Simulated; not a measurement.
**Lattice constants (Å) in related cells**

A. Cu (fcc, Fm-3m)
B. Ag (fcc, Fm-3m)
C. Au (fcc, Fm-3m)

Plane-wave PAW calculations with the program, its PAW set soft_1. Each column's cells are at rest at that level. No structure search was made; lower ones may exist. Distinct lengths of the conventional cell; for sheets those of the run's cell.

```csv
system,PBE,r2SCAN (own geometry)
A,3.629,3.579
B,4.148,4.105
C,4.158,4.124
```

With PBE the first length is lowest for A and highest for C. With r2SCAN (own geometry) the first length is lowest for A and highest for C.
